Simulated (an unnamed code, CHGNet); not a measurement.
For 1T (CdI2-type) VSe2 (undistorted form, which takes a superstructure on cooling), the machine-learned potential CHGNet-r²SCAN (trained on r²SCAN data) gives:

equilibrium lattice constant a: 3.425 Å
lattice parameter c: 6.304 Å

### Question
What does r²SCAN-D4 (unnamed code, plane waves, PAW), run without spin polarisation, give for the same quantities?

### Answer

- lattice constant a: 3.334 Å (falls by 2.7 %)
- lattice parameter c: 6.275 Å (shrinks by 0.5 %)

Changes are worked out from the printed values. They may partly reflect magnetism: CHGNet-r²SCAN predicts a moment of about 1.6 μB on V, while the r²SCAN-D4 run is non-magnetic.

Unless a cell is named, each level is at its own relaxed cell (CHGNet-r²SCAN 21.34, r²SCAN-D4 20.14 Å³/atom).

The unnamed code's density-functional and Hartree–Fock values are scalar-relativistic unless marked +SOC, with PAW data made under PBE.
